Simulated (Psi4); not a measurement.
# [SiH3]+ (SMILES [SiH3+]): CC3/6-311G(d)

Aim: the vertical electron affinity of [SiH3]+ at CC3/6-311G*, from 2 runs. 

The results are computed with Psi4 1.11.

## 1. The structure to begin with

[SiH3]+ has 4 atoms, charge +1, and is taken as a singlet. As SMILES, `[SiH3+]`. Geometry: relaxed at PBE0-D4/def2-TZVP.

Bond lengths: Si1–H2 1.472 Å, Si1–H3 1.472 Å, Si1–H4 1.472 Å. Angles: H2–Si1–H3 120.0°, H2–Si1–H4 120.0°, H3–Si1–H4 120.0°.

## 2. A single-point energy at CC3/6-311G(d)

input.json

```json
{
 "schema_name": "qcschema_input",
 "schema_version": 1,
 "molecule": {
  "schema_name": "qcschema_molecule",
  "schema_version": 2,
  "symbols": ["Si", "H", "H", "H"],
  "geometry": [0.0, 0.0, 0.0, 1.29805288, 1.27632102, 2.10326518, -0.22374357, -2.77260617, -0.01870829, -1.0743093, 1.49609617, -2.08455689],
  "molecular_charge": 1,
  "molecular_multiplicity": 1
 },
 "driver": "energy",
 "model": {
  "method": "cc3",
  "basis": "6-311G*"
 },
 "keywords": {
  "scf_type": "pk",
  "freeze_core": true
 }
}
```

Launch:

```bash
$ psi4 --qcschema input.json -n 1 --memory 1600MB
```

stdout:

```text
[...]
  Running in c1 symmetry.
[...]
  Nuclear repulsion =   15.721450090916820
[...]
  Multiplicity = 1
[...]
  Nalpha       = 8
  Nbeta        = 8
[...]
    Number of basis functions: 35
[...]
   @RHF iter   1:  -290.31374835863437   -2.09133e-01   5.61349e-03 DIIS/ADIIS
[...]
   @RHF iter   9:  -290.34651140143558   -5.68434e-13   5.86986e-10 DIIS
[...]
    Orbital Energies [Eh]
    ---------------------
    Doubly Occupied:
       1A    -69.121776     2A     -6.465616     3A     -4.572150
       4A     -4.569378     5A     -4.569378     6A     -0.989154
       7A     -0.775848     8A     -0.775839
[...]
  @RHF Final Energy:  -290.34651140143558
   => Energetics <=
    Nuclear Repulsion Energy =             15.7214500909168198
    One-Electron Energy =                -428.4576483252458274
    Two-Electron Energy =                 122.3896868328933749
    Total Energy =                       -290.3465114014355777
[...]
 Multipole Moments:
 ------------------------------------------------------------------------------------
     Multipole            Electronic (a.u.)      Nuclear  (a.u.)        Total (a.u.)
 ------------------------------------------------------------------------------------
 L = 1.  Multiply by 2.5417464519 to convert [e a0] to [Debye]
 Dipole X            :         -0.0000025            0.0000000           -0.0000025
 Dipole Y            :          0.0001327           -0.0000845            0.0000482
 Dipole Z            :         -0.0000057            0.0000000           -0.0000057
 Magnitude           :                                                    0.0000486
[...]
      * MP2 total energy                      = -290.412099782423923
[...]
```

The result, in JSON:

```text
{
 "driver": "energy",
 "model": {
  "method": "cc3",
  "basis": "6-311G*"
 },
 "success": true,
 "return_result": -290.43399639198304,
 "properties": {
  "calcinfo_nbasis": 35,
  "calcinfo_nmo": 35,
  "calcinfo_nalpha": 8,
  "calcinfo_nbeta": 8,
  "calcinfo_natom": 4,
  "nuclear_repulsion_energy": 15.72145009091682,
  "return_energy": -290.43399639198304,
  "scf_one_electron_energy": -428.4576483252458,
  "scf_two_electron_energy": 122.38968683289337,
  "scf_dipole_moment": [-2.5046394895502505e-06, 4.815093031285134e-05, -5.728366409024632e-06],
  "scf_total_energy": -290.3465114014356,
  "scf_iterations": 9,
  "mp2_same_spin_correlation_energy": -0.005525966564319217,
  "mp2_opposite_spin_correlation_energy": -0.06006241442365463,
  "mp2_singles_energy": -9.0929648711595e-28,
  "mp2_doubles_energy": -0.06558838098797384,
  "mp2_correlation_energy": -0.06558838098797384,
  "mp2_total_energy": -290.4120997824239
 }
}
```

It took 2 s on 1 thread of Intel Xeon Platinum 8559C (Emerald Rapids), shared host; peak memory 0.2 GiB.

## 3. Doublet neutral SiH3

job.py

```python
import psi4

psi4.set_memory(1600000000)
psi4.set_num_threads(1)
psi4.core.set_output_file('psi4.out', False)

mol = psi4.geometry("""
0 2
Si     0.000000     0.000000     0.000000
H      0.686900     0.675400     1.113000
H     -0.118400    -1.467200    -0.009900
H     -0.568500     0.791700    -1.103100
""")

psi4.set_options({
    'basis': '6-311G*',
    'reference': 'uhf',
    'scf_type': 'pk',
    'freeze_core': True,
})

energy_value = psi4.energy("cc3", molecule=mol)
print(f'cc3 energy: {energy_value:.10f} Eh')
for k, v in sorted(psi4.core.scalar_variables().items()):
    print(f'{k:45s} {v:18.10f}')
```

Launch:

```bash
$ python job.py
```

psi4.out:

```text
[...]
  Running in c1 symmetry.
[...]
  Nuclear repulsion =   15.721450087033412
[...]
  Multiplicity = 2
[...]
  Nalpha       = 9
  Nbeta        = 8
[...]
    Number of basis functions: 35
[...]
   @UHF iter   1:  -290.59500323016795   -4.90388e-01   5.05330e-03 ADIIS/DIIS
[...]
   @UHF iter  10:  -290.61307141847999   -7.73070e-12   9.22918e-09 DIIS
[...]
   @S^2 Observed:                7.681971463E-01
[...]
    Orbital Energies [Eh]
    ---------------------
    Alpha Occupied:
       1A    -68.787067     2A     -6.136128     3A     -4.252036
       4A     -4.240628     5A     -4.240627     6A     -0.735077
       7A     -0.500426     8A     -0.500417     9A     -0.288879
    Alpha Virtual:
      10A      0.121171    11A      0.143750    12A      0.143759
      13A      0.257562    14A      0.260710    15A      0.260711
      16A      0.294497    17A      0.534224    18A      0.534246
      19A      0.582040    20A      0.770635    21A      0.770637
      22A      0.951448    23A      1.067000    24A      1.067028
      25A      1.333016    26A      1.381188    27A      1.381190
[...]
  @UHF Final Energy:  -290.61307141847999
   => Energetics <=
    Nuclear Repulsion Energy =             15.7214500870334124
    One-Electron Energy =                -433.6834890906997089
    Two-Electron Energy =                 127.3489675851862870
    Total Energy =                       -290.6130714184799899
  UHF NO Occupations:
  HONO-2 :    7  A 1.9987989
  HONO-1 :    8  A 1.9932830
[...]
 Multipole Moments:
 ------------------------------------------------------------------------------------
     Multipole            Electronic (a.u.)      Nuclear  (a.u.)        Total (a.u.)
 ------------------------------------------------------------------------------------
 L = 1.  Multiply by 2.5417464519 to convert [e a0] to [Debye]
 Dipole X            :          0.0000038            0.0000000            0.0000038
 Dipole Y            :          0.0001404           -0.0000845            0.0000559
 Dipole Z            :         -0.0000044           -0.0000000           -0.0000044
 Magnitude           :                                                    0.0000562
[...]
      * MP2 total energy                      = -290.687174724872705
[...]
```

The script printed:

```text
cc3 energy: -290.7123843843 Eh
CC D1 DIAGNOSTIC                                    0.0000000000
CC D2 DIAGNOSTIC                                    0.0000000000
CC NEW D1 DIAGNOSTIC                                0.0000000000
CC T1 DIAGNOSTIC                                    0.0182085140
CC3 CORRELATION ENERGY                             -0.0993129658
CC3 TOTAL ENERGY                                 -290.7123843843
CURRENT CORRELATION ENERGY                         -0.0993129658
CURRENT ENERGY                                   -290.7123843843
CURRENT REFERENCE ENERGY                         -290.6130714185
DD SOLVATION ENERGY                                 0.0000000000
HF KINETIC ENERGY                                 290.5629204865
HF POTENTIAL ENERGY                              -581.1759919050
HF TOTAL ENERGY                                  -290.6130714185
HF VIRIAL RATIO                                     2.0001725992
MP2 CORRELATION ENERGY                             -0.0741033064
MP2 DOUBLES ENERGY                                 -0.0741033064
MP2 OPPOSITE-SPIN CORRELATION ENERGY               -0.0634640366
MP2 SAME-SPIN CORRELATION ENERGY                   -0.0106392698
MP2 SINGLES ENERGY                                 -0.0000000000
MP2 TOTAL ENERGY                                 -290.6871747249
NUCLEAR REPULSION ENERGY                           15.7214500870
ONE-ELECTRON ENERGY                              -433.6834890907
PCM POLARIZATION ENERGY                             0.0000000000
PE ENERGY                                           0.0000000000
SCF ITERATION ENERGY                             -290.6130714185
SCF ITERATIONS                                     10.0000000000
SCF TOTAL ENERGY                                 -290.6130714185
TWO-ELECTRON ENERGY                               127.3489675852
```

It took 4.8 s on 1 thread of Intel Xeon Platinum 8559C (Emerald Rapids), shared host; peak memory 0.2 GiB.

## 4. Summary of results

Level: CC3/6-311G*, 5 core orbitals frozen.

| quantity | value |
| --- | --- |
| singlet [SiH3]+: ground-state or mean-field energy | -290.43400 Eh |
| singlet [SiH3]+: HOMO energy (Hartree–Fock orbitals) | -21.11 eV |
| singlet [SiH3]+: LUMO energy (Hartree–Fock orbitals) | -6.70 eV |
| singlet [SiH3]+: HOMO–LUMO gap (Hartree–Fock orbitals) | 14.41 eV |
| singlet [SiH3]+: correlation energy (5 core orbitals frozen) | -87.5 mEh |
| singlet [SiH3]+: T1 diagnostic | 0.011 |
| doublet neutral SiH3: ground-state or mean-field energy | -290.71238 Eh |
| doublet neutral SiH3: HOMO energy (Hartree–Fock orbitals) (highest over α and β) | -7.86 eV |
| doublet neutral SiH3: LUMO energy (Hartree–Fock orbitals) (lowest over α and β) | 1.47 eV |
| doublet neutral SiH3: correlation energy (5 core orbitals frozen) | -99.3 mEh |
| doublet neutral SiH3: ⟨S²⟩ of the reference determinant | 0.768 |
| doublet neutral SiH3: T1 diagnostic | 0.018 |
| vertical electron affinity (to the doublet neutral) | 7.575 eV |

In words: At fixed nuclei the extra electron is bound by 7.58 eV (731 kJ/mol). 
